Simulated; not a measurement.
Computed with an electronic-structure code on PBE0-D4/def2-TZVP structures; ΔE is electronic, products minus reactants. CCSD(T)/CBS is frozen-core, at the limit of the def2 triple- and quadruple-zeta sets. Functionals use def2-TZVPP. B3LYP here is the variant with VWN-RPA as its local correlation; programs differ in this. Close contacts that the SMILES don't draw, and that count in the energies: S···B 2.17 Å in `BC=S`.

Reaction (hydrogenolysis of a C–B bond): `BC=S` + H₂ → `C=S` + BH₃

CCSD(T)/CBS gives +0.16 eV.

Question: Another level gave -0.42 eV. Which?
A. PBE/def2-TZVPP
B. B3LYP/def2-TZVPP
C. revPBE/def2-TZVPP
D. HF/def2-TZVPP

Answer: D. HF/def2-TZVPP -0.42, revPBE 0.36, B3LYP 0.11, PBE 0.44 eV.

Question: What do rigid-rotor, harmonic-oscillator terms from PBE0-D4/def2-TZVP frequencies (298.15 K, 1 bar) make of the CCSD(T)/CBS value? (Estimate.)

Answer: The calculation gave: ΔZPE = +0.12 eV, ΔH = +0.26 eV, ΔS = 21 J/(mol·K), ΔG = +0.20 eV.

Largest T1 diagnostic among the species: 0.021, so the coupled-cluster value is less sure than usual.

From BLYP to BHLYP (50 % exact exchange), in def2-TZVPP and without D4, ΔE moves by −0.25 eV. At CCSD(T), def2-SVP lies −0.05 eV from the extrapolated value and def2-TZVPP −0.03 eV. In def2-TZVPP, CCSD(T) changes the Hartree–Fock value by +0.54 eV (the triples alone add +0.12 eV) and MP2 changes it by +0.64 eV.

CCSD(T)/CBS has its own doubt, a few kJ/mol and more with outer-core shells, so smaller differences from it don't rank the levels.

Wall-clock times of runs on species here (2 to 6 atoms): CCSD(T)/def2-SVP single point (4 runs), 0.1 to 0.5 s each; PBE0-D4/def2-TZVPP single point (4 runs), 0.05 to 0.75 s each; PBE0-D4/def2-TZVP relaxation (4 runs), 0.15 to 7.5 s each; PBE0-D4/def2-TZVP vibrational analysis (4 runs), 0.15 to 20 s each. They ran on 2 threads of Arm Neoverse V1 or Intel Xeon 6975P-C (where recorded). Some hosts were shared with other jobs. The program was a development build.
